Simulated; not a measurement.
How the smallest direct gap on the k points sampled of zinc-blende ZnTe moves with the method

No measured value is used here.

```csv
level (code),value (eV),cell (Å³/atom)
LDA+SOC,0.76,28.22
r²SCAN-D4,1.85,28.20
HSE06+SOC,1.99,28.22
Hartree–Fock,8.48,28.22
```

At these levels the smallest gap is indirect and lower: Hartree–Fock 8.21 eV. Computed values are for a static lattice. Spin–orbit coupling is included only where a level's name says +SOC; with heavier elements it mostly lowers gaps and can invert bands.  Values are at the measured cell; r²SCAN-D4 at the level's own equilibrium cell. Cutoffs and k meshes differ between the levels. The program's density-functional and Hartree–Fock values are scalar-relativistic unless marked +SOC, with PAW data made under PBE.

The program is a code for electronic structure.
